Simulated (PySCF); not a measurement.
**Exact simulation of a proton spin system**

Molecule: SMILES N#CC1CC1, C4H5N.

Geometry:
```csv
atom,x (Å),y (Å),z (Å)
N1,2.717,-0.590,-0.335
C2,1.653,-0.407,0.063
C3,0.326,-0.179,0.547
C4,-0.504,0.911,-0.084
C5,-0.844,-0.513,-0.345
H6,0.208,-0.346,1.611
H7,-0.042,1.480,-0.879
H8,-1.136,1.483,0.583
H9,-0.615,-0.922,-1.320
H10,-1.713,-0.938,0.139
```

Method: couplings computed with B3LYP/pcJ-2, PBE0-D3(BJ)/def2-TZVP structure, σ from GIAO-B97-2/pcSseg-2, in PySCF 2.14 (one computed conformer, one averaged value for each set of equivalent atoms, no relativistic terms, no solvent).

Referencing at the same level of theory: ¹H vs TMS.

Shifts (ppm): H6 1.05, H7/H9 0.89, H8/H10 0.77.
Couplings (Hz): H6–H7, H6–H9: 5.7; H6–H8, H6–H10: 10.1; H7–H8, H9–H10: -5.1; H7–H9: 11.3; H7–H10, H8–H9: 7.7; H8–H10: 10.6.

The 5-spin Hamiltonian (Zeeman plus full scalar coupling among like nuclei) was diagonalised exactly; lines are Lorentzian, 0.7 Hz wide, and the maxima above 3 % are listed with the tallest set to 100.

Question: Give the ¹H peak list of this spin system at 60 MHz.

Answer: 
```csv
Hz,ppm,height
70.8,1.180,4
67.3,1.122,6
64.9,1.082,4
63.4,1.056,8
62.2,1.037,4
58.4,0.973,20
57.1,0.952,31
54.7,0.911,70
53.5,0.891,100
52.2,0.871,61
50.4,0.840,56
49.9,0.832,67
47.0,0.783,13
45.6,0.760,8
44.8,0.747,13
43.6,0.727,22
41.7,0.694,10
39.6,0.660,5
35.4,0.590,4
```

Question: And at 500 MHz?

Answer: 
Hz from δ = 0 (height): 541.3 (16), 535.6 (28), 531.6 (23), 531.0 (24), 529.8 (24), 525.6 (60), 521.2 (25), 520.2 (31), 519.5 (30), 515.6 (35), 515.5 (35), 509.9 (29), 454.8 (30), 450.2 (57), 449.6 (77), 449.1 (71), 446.7 (100), 446.1 (72), 443.7 (80), 441.9 (63), 441.4 (67), 440.6 (84), 436.8 (29), 435.8 (26), 424.4 (9), 419.4 (7), 413.1 (8), 402.6 (7), 396.0 (32), 395.2 (34), 391.6 (66), 390.9 (100), 388.6 (58), 388.0 (59), 387.2 (54), 385.4 (39), 383.2 (27), 382.2 (32), 381.3 (88), 380.5 (55), 378.2 (85), 372.9 (24)

Question: Among coupled protons with different shifts, which pair is furthest from first order, and how does the field change that?

Answer: H7 and H10: Δν/J is about 0.9 at 60 MHz (strongly coupled) and 7.8 at 500 MHz (intermediate, with clear roofing). J in Hz doesn't depend on the field, while Δν in Hz grows in proportion to it. The system also holds chemically equivalent protons that couple differently to a partner (AA′BB′ or AA′XX′ type), and that part stays second order at any field.

Wall time of the runs with 10 atoms in the input: B97-2/pcSseg-2 NMR shielding, 14 s; B3LYP/pcJ-2 indirect spin-spin coupling, 51 s. They ran on one thread of Intel Xeon 6975P-C. The times give a sense of scale, and aren't a controlled comparison. The hosts were shared with other jobs.
